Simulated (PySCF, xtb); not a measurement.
acetic acid (C2H4O2), SMILES O=C(O)C. One conformer was computed; it need not be the lowest.

Harmonic wavenumbers (cm⁻¹) from GFN2-xTB in xtb at its own minimum, in rising order: 24, 400, 528, 565, 657, 898, 984, 1009, 1159, 1245, 1368, 1440, 1441, 1803, 3037, 3043, 3075, 3454.

Task: What does PBE0-D3(BJ)/def2-SVP run with PySCF give at its own minimum? (An estimate is asked for; the answer gives what the named calculation found.)

Result: 79, 427, 549, 601, 690, 895, 995, 1055, 1231, 1337, 1427, 1441, 1446, 1907, 3080, 3172, 3221, 3809. Paired by order, the mean absolute difference is 69 cm⁻¹ and the zero-point energies are 37.4 and 39.1 kcal/mol.
